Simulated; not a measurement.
# CH₂F₂OS₂: two torsions

A grid of calculations on CH₂F₂OS₂, SMILES OC(F)(F)SS, to see where the energy is lowest and how it rises around there.

Computed with an electronic-structure code. Level: RHF/def2-SVP.

## (1) The starting structure

SMILES `OC(F)(F)SS`, 8 atoms, charge 0, spin multiplicity 1.

Atoms are counted from 1 here; the program's logs count them from 0.

Bond lengths: O1–C2 1.356 Å, O1–H7 0.980 Å, C2–F3 1.368 Å, C2–F4 1.364 Å, C2–S5 1.851 Å, S5–S6 2.075 Å, S6–H8 1.369 Å. Angles: C2–O1–H7 107.7°, O1–C2–F3 112.1°, O1–C2–F4 111.6°, O1–C2–S5 105.3°, F3–C2–F4 104.9°, F3–C2–S5 111.0°, F4–C2–S5 112.1°, C2–S5–S6 100.7°, S5–S6–H8 97.9°.

Geometry (Å):

```
O     1.67526   -0.15077   -0.82631
C     0.46086   -0.32552   -0.24881
F     0.55805   -0.53007    1.10022
F    -0.16716   -1.43766   -0.72855
S    -0.48496    1.22173   -0.61959
S    -2.24839    0.84965    0.40975
H     2.15405   -1.00407   -0.77685
H    -1.85553    1.31970    1.63433
```

This geometry comes from a loose relaxation at PBE in a small basis, which is not shown.

## (2) The minimum at this level

input.yaml reads:

```yaml
crystal:
  periodic: [false, false, false]
  atoms:
    - { symbol: O, position_ang: [1.675256, -0.150767, -0.826312] }
    - { symbol: C, position_ang: [0.460863, -0.325523, -0.248806] }
    - { symbol: F, position_ang: [0.558055, -0.530065, 1.100222] }
    - { symbol: F, position_ang: [-0.167156, -1.437664, -0.728548] }
    - { symbol: S, position_ang: [-0.484958, 1.221733, -0.619592] }
    - { symbol: S, position_ang: [-2.248386, 0.849654, 0.409747] }
    - { symbol: H, position_ang: [2.154049, -1.00407, -0.776845] }
    - { symbol: H, position_ang: [-1.855525, 1.319701, 1.634334] }
basis:
  gaussian: { orbitals: def2-SVP }
hamiltonian:
  xc: hf
output:
  forces: true
relax:
  f_tol: 0.003
  max_steps: 120
```

Run with:

```sh
$ dft run input.yaml --threads 1 --pin off --max-ram 2560MiB --backend cpu --events-out ev --progress --plain --runs-dir out
```

Log, cut to the lines that bear on the results:

```text
Warning: RAYON_NUM_THREADS=1 ignored (pool sized by the plan → 1); use --threads N
[...]
Functional definition: HF
[...]
1054 factors; integrals over basis functions are off by at most 2.1e-4 eV
[...]
mean field -30131.79479546 eV, -1107.3230346692 hartree, gradient 2.6e-5 eV, S^2 0.000000; 0 other end points of the search recorded, 0 dependent functions left out
[...]
reference -30131.79479546 eV, -1107.3230346692 hartree; 33, 33 occupied and 69, 69 virtual orbitals, 1054 factors
relax step   1: F+E_penalty+E_count = -30131.79479546 eV  Δ(F+E_penalty+E_count) = +0.000e0 eV  max|allowed force component| = 2.050e0 eV/Å  Δτ_max = 0.0000 Å  (35 SCF iters, accepted)
[...]
relax step   3: F+E_penalty+E_count = -30131.95510583 eV  Δ(F+E_penalty+E_count) = -1.301e-2 eV  max|allowed force component| = 2.215e-1 eV/Å  Δτ_max = 0.0516 Å  (37 SCF iters, accepted)
[...]
relax step   5: F+E_penalty+E_count = -30131.96065381 eV  Δ(F+E_penalty+E_count) = -1.018e-3 eV  max|allowed force component| = 4.594e-2 eV/Å  Δτ_max = 0.0356 Å  (38 SCF iters, accepted)
[...]
relax step   7: F+E_penalty+E_count = -30131.96136159 eV  Δ(F+E_penalty+E_count) = -2.888e-4 eV  max|allowed force component| = 4.360e-2 eV/Å  Δτ_max = 0.0064 Å  (29 SCF iters, accepted)
[...]
relax step   9: F+E_penalty+E_count = -30131.96182724 eV  Δ(F+E_penalty+E_count) = -1.420e-4 eV  max|allowed force component| = 1.218e-2 eV/Å  Δτ_max = 0.0216 Å  (37 SCF iters, accepted)
[...]
relax step  10: F+E_penalty+E_count = -30131.96184417 eV  Δ(F+E_penalty+E_count) = -1.692e-5 eV  max|allowed force component| = 4.472e-3 eV/Å  Δτ_max = 0.0031 Å  (28 SCF iters, accepted)
[...]
relax step  11: F+E_penalty+E_count = -30131.96184519 eV  Δ(F+E_penalty+E_count) = -1.027e-6 eV  max|allowed force component| = 1.015e-3 eV/Å  Δτ_max = 0.0010 Å  (27 SCF iters, accepted)
1054 factors; integrals over basis functions are off by at most 2.6e-4 eV
mean field -30131.96184519 eV, -1107.3291736335 hartree, gradient 6.1e-6 eV, S^2 0.000000; 1 other end points of the search recorded, 0 dependent functions left out
[...]
reference -30131.96184519 eV, -1107.3291736335 hartree; 33, 33 occupied and 69, 69 virtual orbitals, 1054 factors
Total energy: -30131.96184519 eV, -1107.3291736335 hartree
Atom 0 at     1.640345    -0.186988    -0.845136 Å, force     0.000258    -0.000328    -0.000299 eV/Å
Atom 1 at     0.452374    -0.321015    -0.251912 Å, force    -0.000087     0.000685    -0.000795 eV/Å
Atom 2 at     0.595301    -0.529616     1.053121 Å, force     0.000072    -0.000152     0.001015 eV/Å
Atom 3 at    -0.182380    -1.393148    -0.705673 Å, force     0.000145    -0.000028    -0.000027 eV/Å
Atom 4 at    -0.460769     1.207678    -0.588123 Å, force    -0.000215    -0.000724     0.000383 eV/Å
Atom 5 at    -2.234118     0.840486     0.410647 Å, force     0.000193     0.000397    -0.000438 eV/Å
Atom 6 at     2.151137    -0.980932    -0.737334 Å, force    -0.000487     0.000355     0.000067 eV/Å
Atom 7 at    -1.869694     1.306534     1.608612 Å, force     0.000122    -0.000205     0.000093 eV/Å
Dipole moment:     0.228019    -0.084791     0.186790 e Å
```

Run time: 35 s. Hardware: 1 thread of Arm Neoverse V2, shared host; peak memory 0.21 GiB.

Relaxation path:

| step | energy from step 1 (eV) | largest force component (eV/Å) |
| --- | --- | --- |
| 1 | 0.0000 | 2.0499 |
| 2 | -0.1473 | 0.6463 |
| 3 | -0.1603 | 0.2215 |
| 4 | -0.1648 | 0.0769 |
| 5 | -0.1659 | 0.0459 |
| 6 | -0.1663 | 0.1094 |
| 7 | -0.1666 | 0.0436 |
| 8 | -0.1669 | 0.0398 |
| 9 | -0.1670 | 0.0122 |
| 10 | -0.1670 | 0.0045 |
| 11 | -0.1671 | 0.0010 |

Distances of close pairs at the start and the end, largest changes first:

| bond | before (Å) | after (Å) | change (Å) |
| --- | --- | --- | --- |
| C2–S5 | 1.851 | 1.812 | -0.039 |
| C2–F3 | 1.368 | 1.329 | -0.039 |
| C2–F4 | 1.364 | 1.326 | -0.038 |
| S6–H8 | 1.369 | 1.336 | -0.033 |
| O1–H7 | 0.980 | 0.950 | -0.030 |
| O1–C2 | 1.356 | 1.335 | -0.021 |
| S5–S6 | 2.075 | 2.068 | -0.007 |

## (3) Plan of the scan

First coordinate, dihedral O1–C2–S5–S6: 18 values from −180 to 160 °, periodic. Second coordinate, dihedral C2–S5–S6–H8: 18 values from −180 to 160 °, periodic.

Nothing else is relaxed (all other coordinates rigid). Energies count from the relaxed molecule at the same level.

Below, 3 of the grid's runs; all are launched alike.

## (4) The run at dihedral O1–C2–S5–S6 = −180°, dihedral C2–S5–S6–H8 = 80°

input.yaml reads:

```yaml
crystal:
  periodic: [false, false, false]
  atoms:
    - { symbol: O, position_ang: [1.640345, -0.186988, -0.845136] }
    - { symbol: C, position_ang: [0.452374, -0.321015, -0.251912] }
    - { symbol: F, position_ang: [0.595301, -0.529616, 1.053121] }
    - { symbol: F, position_ang: [-0.18238, -1.393148, -0.705673] }
    - { symbol: S, position_ang: [-0.460769, 1.207678, -0.588123] }
    - { symbol: S, position_ang: [-2.24421, 0.829553, 0.388348] }
    - { symbol: H, position_ang: [2.151137, -0.980932, -0.737334] }
    - { symbol: H, position_ang: [-1.839202, 1.118743, 1.628292] }
basis:
  gaussian: { orbitals: def2-SVP }
hamiltonian:
  xc: hf
output:
  forces: true
```

Run with:

```sh
$ dft run input.yaml --threads 1 --pin off --max-ram 2560MiB --backend cpu --events-out ev --progress --plain --runs-dir out
```

Log, cut to the lines that bear on the results:

```text
Warning: RAYON_NUM_THREADS=1 ignored (pool sized by the plan → 1); use --threads N
[...]
[... 1 set-up line as earlier in the session ...]
[...]
965 factors; integrals over basis functions are off by at most 1.3e-3 eV
[...]
mean field -30131.95462236 eV, -1107.3289081993 hartree, gradient 4.4e-5 eV, S^2 0.000000; 0 other end points of the search recorded, 0 dependent functions left out
[...]
reference -30131.95462236 eV, -1107.3289081993 hartree; 33, 33 occupied and 69, 69 virtual orbitals, 965 factors
Total energy: -30131.95462236 eV, -1107.3289081993 hartree
Atom 0 at     1.640345    -0.186988    -0.845136 Å, force     0.003687    -0.001039     0.013346 eV/Å
Atom 1 at     0.452374    -0.321015    -0.251912 Å, force    -0.027978    -0.026013    -0.123379 eV/Å
Atom 2 at     0.595301    -0.529616     1.053121 Å, force    -0.011020     0.008120     0.023719 eV/Å
Atom 3 at    -0.182380    -1.393148    -0.705673 Å, force     0.013498    -0.006214     0.010302 eV/Å
Atom 4 at    -0.460769     1.207678    -0.588123 Å, force     0.034466     0.024255     0.059064 eV/Å
Atom 5 at    -2.244210     0.829553     0.388348 Å, force     0.011359    -0.070058     0.017297 eV/Å
Atom 6 at     2.151137    -0.980932    -0.737334 Å, force     0.002345     0.001637     0.002348 eV/Å
Atom 7 at    -1.839202     1.118743     1.628292 Å, force    -0.026357     0.069313    -0.002696 eV/Å
Dipole moment:     0.233992    -0.114373     0.189762 e Å
```

Run time: 1.8 s. Hardware: 1 thread of Arm Neoverse V2, shared host; peak memory 0.18 GiB.

Energy on the map's scale: 0.7 kJ/mol.

## (5) Point dihedral O1–C2–S5–S6 = 40°, dihedral C2–S5–S6–H8 = 20°

input.yaml: that of step 4 with these lines changed.

```diff
@@ -8,5 +8,5 @@
     - { symbol: S, position_ang: [-0.460769, 1.207678, -0.588123] }
-    - { symbol: S, position_ang: [-2.24421, 0.829553, 0.388348] }
+    - { symbol: S, position_ang: [0.066357, 1.562115, -2.556282] }
     - { symbol: H, position_ang: [2.151137, -0.980932, -0.737334] }
-    - { symbol: H, position_ang: [-1.839202, 1.118743, 1.628292] }
+    - { symbol: H, position_ang: [0.458314, 0.323194, -2.86704] }
 basis:
```

Run with:

```sh
$ dft run input.yaml --threads 1 --pin off --max-ram 2560MiB --backend cpu --events-out ev --progress --plain --runs-dir out
```

Log, cut to the lines that bear on the results:

```text
Warning: RAYON_NUM_THREADS=1 ignored (pool sized by the plan → 1); use --threads N
[...]
[... 1 set-up line as earlier in the session ...]
[...]
964 factors; integrals over basis functions are off by at most 1.3e-3 eV
[...]
mean field -30131.43057374 eV, -1107.3096497679 hartree, gradient 4.9e-5 eV, S^2 0.000000; 0 other end points of the search recorded, 0 dependent functions left out
[...]
reference -30131.43057374 eV, -1107.3096497679 hartree; 33, 33 occupied and 69, 69 virtual orbitals, 964 factors
Total energy: -30131.43057374 eV, -1107.3096497679 hartree
Atom 0 at     1.640345    -0.186988    -0.845136 Å, force     0.455984    -0.828088     0.223359 eV/Å
Atom 1 at     0.452374    -0.321015    -0.251912 Å, force     0.605658     0.458720    -0.070686 eV/Å
Atom 2 at     0.595301    -0.529616     1.053121 Å, force    -0.324172     0.381879    -0.260545 eV/Å
Atom 3 at    -0.182380    -1.393148    -0.705673 Å, force    -0.003787    -0.057804    -0.122238 eV/Å
Atom 4 at    -0.460769     1.207678    -0.588123 Å, force    -0.802779    -0.267575     1.164117 eV/Å
Atom 5 at     0.066357     1.562115    -2.556282 Å, force     0.273637     0.213335    -0.882052 eV/Å
Atom 6 at     2.151137    -0.980932    -0.737334 Å, force     0.060288    -0.035212     0.016501 eV/Å
Atom 7 at     0.458314     0.323194    -2.867040 Å, force    -0.264830     0.134745    -0.068457 eV/Å
Dipole moment:     0.349844    -0.361746    -0.178567 e Å
```

Wall time 1.9 s (1 thread of Arm Neoverse V2, shared host); peak memory 0.18 GiB.

On the map this point reads 51.3 kJ/mol.

## (6) The run at dihedral O1–C2–S5–S6 = 0°, dihedral C2–S5–S6–H8 = −40°

input.yaml: that of step 5 with these lines changed.

```diff
@@ -8,5 +8,5 @@
     - { symbol: S, position_ang: [-0.460769, 1.207678, -0.588123] }
-    - { symbol: S, position_ang: [0.066357, 1.562115, -2.556282] }
+    - { symbol: S, position_ang: [0.921016, 2.258215, -1.712481] }
     - { symbol: H, position_ang: [2.151137, -0.980932, -0.737334] }
-    - { symbol: H, position_ang: [0.458314, 0.323194, -2.86704] }
+    - { symbol: H, position_ang: [2.013054, 1.92585, -1.018138] }
 basis:
```

Run with:

```sh
$ dft run input.yaml --threads 1 --pin off --max-ram 2560MiB --backend cpu --events-out ev --progress --plain --runs-dir out
```

Log, cut to the lines that bear on the results:

```text
Warning: RAYON_NUM_THREADS=1 ignored (pool sized by the plan → 1); use --threads N
[...]
[... 1 set-up line as earlier in the session ...]
[...]
963 factors; integrals over basis functions are off by at most 1.2e-3 eV
[...]
mean field -30131.40963203 eV, -1107.3088801740 hartree, gradient 4.6e-5 eV, S^2 0.000000; 0 other end points of the search recorded, 0 dependent functions left out
[...]
reference -30131.40963203 eV, -1107.3088801740 hartree; 33, 33 occupied and 69, 69 virtual orbitals, 963 factors
Total energy: -30131.40963203 eV, -1107.3088801740 hartree
Atom 0 at     1.640345    -0.186988    -0.845136 Å, force     0.458825    -1.328053     0.466143 eV/Å
Atom 1 at     0.452374    -0.321015    -0.251912 Å, force     0.320999     0.120296    -0.541300 eV/Å
Atom 2 at     0.595301    -0.529616     1.053121 Å, force    -0.135984     0.128795    -0.132628 eV/Å
Atom 3 at    -0.182380    -1.393148    -0.705673 Å, force    -0.086566     0.031513     0.041270 eV/Å
Atom 4 at    -0.460769     1.207678    -0.588123 Å, force    -0.533446     0.033695     0.686174 eV/Å
Atom 5 at     0.921016     2.258215    -1.712481 Å, force     0.155958     0.635180    -0.563202 eV/Å
Atom 6 at     2.151137    -0.980932    -0.737334 Å, force     0.033334    -0.071343     0.016374 eV/Å
Atom 7 at     2.013054     1.925850    -1.018138 Å, force    -0.213120     0.449916     0.027170 eV/Å
Dipole moment:     0.519489    -0.199141     0.011244 e Å
```

Wall time 2 s (1 thread of Arm Neoverse V2, shared host); peak memory 0.18 GiB.

That is 53.3 kJ/mol from the zero.

## (7) All points together

324 points were computed. Energies in kJ/mol, from the relaxed molecule at the same level; the table lists every other line.

| dihedral C2–S5–S6–H8 (°) ↓, dihedral O1–C2–S5–S6 (°) → | −180 | −140 | −100 | −60 | −20 | 20 | 60 | 100 | 140 |
| --- | --- | --- | --- | --- | --- | --- | --- | --- | --- |
| 140 | 21.8 | 35.7 | 39.0 | 35.0 | 47.2 | 39.8 | 30.3 | 40.0 | 31.9 |
| 100 | 1.5 | 16.8 | 21.5 | 12.7 | 30.3 | 29.6 | 11.5 | 21.0 | 15.9 |
| 60 | 7.8 | 21.0 | 27.2 | 16.4 | 32.7 | 36.1 | 19.9 | 27.1 | 23.5 |
| 20 | 34.2 | 50.9 | 54.9 | 44.1 | 66.0 | 63.2 | 45.9 | 57.3 | 50.5 |
| −20 | 34.3 | 50.0 | 57.8 | 46.5 | 63.2 | 65.6 | 43.4 | 54.6 | 51.4 |
| −60 | 8.1 | 23.2 | 27.5 | 20.8 | 36.2 | 32.0 | 15.4 | 26.8 | 21.7 |
| −100 | 1.6 | 15.6 | 21.5 | 12.6 | 30.0 | 29.8 | 11.6 | 20.9 | 17.2 |
| −140 | 21.8 | 31.2 | 40.3 | 31.5 | 40.5 | 46.7 | 33.9 | 38.6 | 36.2 |
| −180 | 36.8 | 45.7 | 52.4 | 48.3 | 52.2 | 51.6 | 47.2 | 52.3 | 46.4 |

On the same grid, largest force on an atom (eV/Å):

```tsv
dihedral C2–S5–S6–H8 (°) ↓, dihedral O1–C2–S5–S6 (°) →	−180	−140	−100	−60	−20	20	60	100	140
140	0.81	0.94	1.23	1.52	1.20	1.27	1.41	0.91	0.78
100	0.17	0.60	0.81	0.89	1.16	1.14	0.78	0.64	0.39
60	0.39	0.38	0.52	0.79	1.18	1.15	1.06	0.99	0.61
20	0.98	1.17	0.99	1.41	1.78	1.44	1.58	1.23	1.04
−20	0.98	1.05	1.23	1.60	1.44	1.78	1.38	0.98	1.16
−60	0.64	0.82	0.99	1.07	1.15	1.18	0.76	0.53	0.38
−100	0.11	0.53	0.72	0.81	1.14	1.16	0.87	0.82	0.47
−140	0.81	0.78	0.92	1.44	1.30	1.18	1.49	1.23	0.94
−180	1.38	1.43	1.60	2.03	1.85	1.83	2.00	1.58	1.44
```

Energy (kJ/mol) at eleven even steps along the easiest path on the interpolated surface, from dihedral O1–C2–S5–S6 = −180°, dihedral C2–S5–S6–H8 = 80°: 0.1, 1.5, 5.0, 9.9, 17.5, 20.8, 22.0, 19.5, 16.2, 12.9, 10.5.

## (8) Summary of results

| quantity | value |
| --- | --- |
| lowest point | dihedral O1–C2–S5–S6 = −180°, dihedral C2–S5–S6–H8 = 80°, 0.7 kJ/mol |
| highest computed point | dihedral O1–C2–S5–S6 = 0°, dihedral C2–S5–S6–H8 = 0°, 81.7 kJ/mol above the lowest |
| largest force on an atom (eV/Å) | 0.11 at dihedral O1–C2–S5–S6 = −180°, dihedral C2–S5–S6–H8 = −100° to 2.21 at dihedral O1–C2–S5–S6 = 0°, dihedral C2–S5–S6–H8 = 0°; 0.13 at the lowest point |
| time for the whole task | 11 min on 1 thread, shared host |

What this shows: The lowest computed point is at dihedral O1–C2–S5–S6 = −180°, dihedral C2–S5–S6–H8 = 80°, 0.7 kJ/mol from the relaxed molecule at the same level; the map holds 2 wells of about this depth. Higher local minima lie near dihedral O1–C2–S5–S6 = 60°, dihedral C2–S5–S6–H8 = −80° (8.4 kJ/mol above the lowest at that grid point); dihedral O1–C2–S5–S6 = −60°, dihedral C2–S5–S6–H8 = 80° (9.6 kJ/mol above the lowest at that grid point); dihedral O1–C2–S5–S6 = 60°, dihedral C2–S5–S6–H8 = 100° (10.8 kJ/mol above the lowest at that grid point). The highest computed point, dihedral O1–C2–S5–S6 = 0°, dihedral C2–S5–S6–H8 = 0°, lies 81.7 kJ/mol above the lowest. On the interpolated surface the easiest way out of the lowest well to the well at dihedral O1–C2–S5–S6 = 60°, dihedral C2–S5–S6–H8 = 100° passes a barrier of about 22 kJ/mol. Round the minimum the two coordinates are nearly uncoupled.
